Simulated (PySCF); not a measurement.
HLi, triplet, at the geometry of the source list (a higher spin typed on purpose: for a closed-shell molecule this is an excited state); LC-WPBE/def2-TZVP, TDA run with PySCF.

Starting point, a job that works:

Here is a job for PySCF.
```python
from pyscf import gto, scf, dft, tdscf

mol = gto.Mole()
mol.atom = '''
    Li    0.409200    0.099800   -0.548300
    H    -0.409200   -0.099800    0.548300
'''
mol.basis = 'def2-tzvp'
mol.charge = 0
mol.spin = 2
mol.verbose = 4
mol.build()

mf = dft.UKS(mol)
mf.xc = 'lc_wpbe'
mf.kernel()
td = mf.TDA()
td.nstates = 5
td.kernel()
td.analyze()
```

It converges to -7.92954 Eh.

Edit:
```diff
 td = mf.TDA()
-td.nstates = 5
+td.nstate = 5
 td.kernel()
```

Question: What happens when this is run?

Answer: td.nstate is no attribute, so the default of three states ran. The run ends without an error and gives excitation energies of 1.14, 1.14, 3.25 eV, where the correct input gives 1.14, 1.14, 3.25, 4.47, 9.55 eV.

Edit:
```diff
 '''
-mol.basis = 'def2-tzvp'
+mol.basis = 'sto-3g'
 mol.charge = 0
```

Question: Predict the outcome of the edited job.

Answer: A minimal basis was used for excited states. The run ends without an error and gives excitation energies of 1.19, 1.19, 8.48, 11.30, 11.30 eV, where the correct input gives 1.14, 1.14, 3.25, 4.47, 9.55 eV.

Edit:
```diff
 td.nstates = 5
+td.max_cycle = 1
 td.kernel()
```

Question: What does the program do after this edit?

Answer: td.max_cycle is too small. The run doesn't converge: `TD-SCF states [0, 1, 2, 3, 4] not converged.`.
